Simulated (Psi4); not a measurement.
# CCSD/6-311+G(d,p) run of S2F2 (Difluorodisulfane)

What is the energy change on altering one bond length of S2F2 (Difluorodisulfane) at CCSD/6-311+G**? 

The calculation is run with Psi4 1.11.

1 further run of the same task is left out (set aside as unsound or not needed).

### 1 The molecule

S2F2: 4 atoms, total charge 0, spin state singlet. As SMILES, `FSSF`. The coordinates come from a PBE0-D4/def2-TZVP relaxation.

Bond lengths: F1–S2 1.631 Å, S2–S3 1.890 Å, S3–F4 1.631 Å. Angles: F1–S2–S3 108.6°, S2–S3–F4 108.6°.

### 2 A single-point energy at CCSD/6-311+G(d,p)

Contents of f2s2.xyz:

```xyz
4
F2S2
F     -1.783750    -0.199930    -0.621590
S     -0.467670     0.764150    -0.632370
S      1.044990    -0.276390    -0.184720
F      1.206410    -0.287820     1.438680
```

Contents of f2s2.py:

```python
import psi4

psi4.set_memory(1600000000)
psi4.set_num_threads(1)
psi4.core.set_output_file('output.dat', False)

with open('f2s2.xyz') as f:
    atoms = ''.join(f.readlines()[2:])
mol = psi4.geometry('0 1\n' + atoms + 'symmetry c1\nno_reorient\nno_com')

psi4.set_options({
    'puream': True,
    'e_convergence': 1e-09,
    'd_convergence': 1e-08,
    'scf_type': 'pk',
    'num_frozen_docc': 12,
})

E, wfn = psi4.energy("ccsd/6-311+G**", return_wfn=True)
print(f'total energy {E:.8f} hartree = {E * 27.211386:.5f} eV')
for k, v in sorted(psi4.core.scalar_variables().items()):
    print(f'{k:45s} {v:18.10f}')
```

Started as:

```console
$ python f2s2.py
```

output.dat:

```text
[...]
  Running in c1 symmetry.
[...]
  Nuclear repulsion =  230.128319113788450
[...]
  Multiplicity = 1
[...]
  Nalpha       = 25
  Nbeta        = 25
[...]
    Number of basis functions: 104
[...]
   @RHF iter   1:  -993.83338741588659   -2.28821e-01   4.58851e-03 DIIS/ADIIS
[...]
   @RHF iter  12:  -993.92566470136455   -6.59384e-12   5.91448e-09 DIIS
[...]
    Orbital Energies [Eh]
    ---------------------
    Doubly Occupied:
       1A    -92.096911     2A    -92.096907     3A    -26.331974
       4A    -26.331973     5A     -9.093891     6A     -9.093500
       7A     -6.775975     8A     -6.775358     9A     -6.773459
      10A     -6.773040    11A     -6.770954    12A     -6.770948
      13A     -1.634030    14A     -1.629940    15A     -1.142036
      16A     -0.908661    17A     -0.753419    18A     -0.718142
      19A     -0.717630    20A     -0.698315    21A     -0.696947
      22A     -0.633122    23A     -0.519018    24A     -0.448081
      25A     -0.435403
[...]
  @RHF Final Energy:  -993.92566470136455
   => Energetics <=
    Nuclear Repulsion Energy =            230.1283191137884501
    One-Electron Energy =               -1834.8687017281863518
    Two-Electron Energy =                 610.8147179130334052
    Total Energy =                       -993.9256647013645534
[...]
 Multipole Moments:
 ------------------------------------------------------------------------------------
     Multipole            Electronic (a.u.)      Nuclear  (a.u.)        Total (a.u.)
 ------------------------------------------------------------------------------------
 L = 1.  Multiply by 2.5417464519 to convert [e a0] to [Debye]
 Dipole X            :         -7.2173653            7.6364967            0.4191313
 Dipole Y            :         -6.0982070            6.4522998            0.3540927
 Dipole Z            :         10.2153627          -10.8085342           -0.5931716
 Magnitude           :                                                    0.8080255
[...]
      * MP2 total energy                      = -994.606457210652934
[...]
      * CCSD total energy                     = -994.626383757378903
```

The script printed:

```text
total energy -994.62638376 hartree = -27065.16245 eV
CC D1 DIAGNOSTIC                                    0.0591382157
CC D2 DIAGNOSTIC                                    0.1594307354
CC NEW D1 DIAGNOSTIC                                0.0591382157
CC T1 DIAGNOSTIC                                    0.0197984662
CCSD CORRELATION ENERGY                            -0.7007190560
CCSD DOUBLES ENERGY                                -0.7007190560
CCSD ITERATIONS                                    18.0000000000
CCSD OPPOSITE-SPIN CORRELATION ENERGY              -0.5363684081
CCSD SAME-SPIN CORRELATION ENERGY                  -0.1643506479
CCSD SINGLES ENERGY                                 0.0000000000
CCSD TOTAL ENERGY                                -994.6263837574
CURRENT CORRELATION ENERGY                         -0.7007190560
CURRENT ENERGY                                   -994.6263837574
CURRENT REFERENCE ENERGY                         -993.9256647014
DD SOLVATION ENERGY                                 0.0000000000
HF KINETIC ENERGY                                 994.0120151280
HF POTENTIAL ENERGY                             -1987.9376798294
HF TOTAL ENERGY                                  -993.9256647014
HF VIRIAL RATIO                                     1.9999131294
MP2 CORRELATION ENERGY                             -0.6807925093
MP2 DOUBLES ENERGY                                 -0.6807925093
MP2 OPPOSITE-SPIN CORRELATION ENERGY               -0.4978164971
MP2 SAME-SPIN CORRELATION ENERGY                   -0.1829760122
MP2 SINGLES ENERGY                                 -0.0000000000
MP2 TOTAL ENERGY                                 -994.6064572107
NUCLEAR REPULSION ENERGY                          230.1283191138
ONE-ELECTRON ENERGY                             -1834.8687017282
PCM POLARIZATION ENERGY                             0.0000000000
PE ENERGY                                           0.0000000000
SCF ITERATION ENERGY                             -993.9256647014
SCF ITERATIONS                                     12.0000000000
SCF TOTAL ENERGY                                 -993.9256647014
TWO-ELECTRON ENERGY                               610.8147179130
```

Run time: 29 s. Hardware: 1 thread of Intel Xeon 6975P-C (Granite Rapids), shared host; peak memory 0.88 GiB.

### 3 The distorted shape

Contents of f2s2.inp:

```
memory 1600 MB

molecule {
  0 1
  F
  S 1 r2
  S 2 r3 1 a3
  F 3 r4 2 a4 1 d4

  r2 = 1.631451
  r3 = 1.889776
  a3 = 108.58854
  r4 = 2.9366
  a4 = 108.58842
  d4 = -87.92605
  symmetry c1
}

set globals {
  puream          true
  e_convergence   1e-09
  d_convergence   1e-08
  scf_type        pk
  num_frozen_docc 12
}

e_tot = energy("ccsd/6-311+G**")
print_variables()
```

Started as:

```console
$ psi4 f2s2.inp f2s2.out -n 1
```

f2s2.out:

```text
[...]
  Running in c1 symmetry.
[...]
  Nuclear repulsion =  199.515354096628272
[...]
  Multiplicity = 1
[...]
  Nalpha       = 25
  Nbeta        = 25
[...]
    Number of basis functions: 104
[...]
   @RHF iter   1:  -993.51833452972755   -5.57211e-01   6.87738e-03 ADIIS/DIIS
[...]
   @RHF iter  20:  -993.76989737514350   -5.57066e-12   6.39063e-09 DIIS
[...]
    Orbital Energies [Eh]
    ---------------------
    Doubly Occupied:
       1A    -92.216765     2A    -92.165685     3A    -26.409736
       4A    -26.120522     5A     -9.208659     6A     -9.161375
       7A     -6.889796     8A     -6.887456     9A     -6.886287
      10A     -6.841572    11A     -6.840229    12A     -6.837757
      13A     -1.705702    14A     -1.341504    15A     -1.221178
      16A     -0.956481    17A     -0.780399    18A     -0.779122
      19A     -0.761731    20A     -0.612591    21A     -0.562552
      22A     -0.523574    23A     -0.455306    24A     -0.455043
      25A     -0.390091
[...]
  @RHF Final Energy:  -993.76989737514350
   => Energetics <=
    Nuclear Repulsion Energy =            199.5153540966282719
    One-Electron Energy =               -1772.5482815818186282
    Two-Electron Energy =                 579.2630301100468841
    Total Energy =                       -993.7698973751435005
[...]
 Multipole Moments:
 ------------------------------------------------------------------------------------
     Multipole            Electronic (a.u.)      Nuclear  (a.u.)        Total (a.u.)
 ------------------------------------------------------------------------------------
 L = 1.  Multiply by 2.5417464519 to convert [e a0] to [Debye]
 Dipole X            :          1.8273230            1.6733183            3.5006413
 Dipole Y            :          1.5135773            0.5530653            2.0666427
 Dipole Z            :         -0.9204386            0.8593601           -0.0610785
 Magnitude           :                                                    4.0656158
[...]
      * MP2 total energy                      = -994.508276035454969
[...]
      * CCSD total energy                     = -994.516927510205619
[...]
```

Run time: 59 s. Hardware: 1 thread of Intel Xeon 6975P-C (Granite Rapids), shared host; peak memory 0.88 GiB.

### 4 Results

At CCSD/6-311+G**, 12 core orbitals frozen:

```
                                                         quantity          value
                                        first shape: total energy  -994.62638 Eh
                 first shape: HOMO energy (Hartree–Fock orbitals)      -11.85 eV
                 first shape: LUMO energy (Hartree–Fock orbitals)        1.66 eV
               first shape: HOMO–LUMO gap (Hartree–Fock orbitals)       13.51 eV
        first shape: correlation energy (12 core orbitals frozen)     -700.7 mEh
                                       first shape: T1 diagnostic          0.020
                                    distorted shape: total energy  -994.51693 Eh
             distorted shape: HOMO energy (Hartree–Fock orbitals)      -10.61 eV
             distorted shape: LUMO energy (Hartree–Fock orbitals)       -3.82 eV
           distorted shape: HOMO–LUMO gap (Hartree–Fock orbitals)        6.80 eV
    distorted shape: correlation energy (12 core orbitals frozen)     -747.0 mEh
                                   distorted shape: T1 diagnostic          0.066
energy change with the S3–F4 bond stretched from 1.631 to 2.937 Å       2.978 eV
```

In words: One bond (distorted shape) is far stretched, which a spin-restricted single reference describes badly; a broken-symmetry solution may lie lower. With the S3–F4 bond stretched from 1.631 to 2.937 Å the energy rises by 2.98 eV (69 kcal/mol). The first shape isn't relaxed at this level, so the change isn't measured from a minimum. A restricted reference can't describe the breaking bond well at this length. The T1 diagnostic (distorted shape) of 0.066 is above the customary mark for such species, so a single reference may not serve.
